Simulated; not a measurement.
Cubic perovskite KNbO3 (cubic high-temperature phase)

All values below come from PBEsol-D3(BJ) (PAW).

Settings: plane-wave cutoff 520 eV, 8×8×8 k mesh, Fermi–Dirac smearing 0.01 eV, no spin polarisation, scalar-relativistic PAW data made under PBE.

Cell: relaxed at this level.

For cubic perovskite KNbO3 (cubic high-temperature phase), the volume per atom comes out as 12.47 Å³/atom, the bulk modulus is 198 GPa and the lattice constant a is 3.965 Å. The band gap is 1.56 eV and the smallest direct gap on the k points sampled comes out as 2.20 eV. The pressure derivative B′ of the bulk modulus comes out as 4.5.

Note: the relaxation could not lower the start's symmetry, so the cell can be a saddle point above a distorted one.

Spin–orbit coupling is not included.

Static lattice: no zero-point or thermal effects.
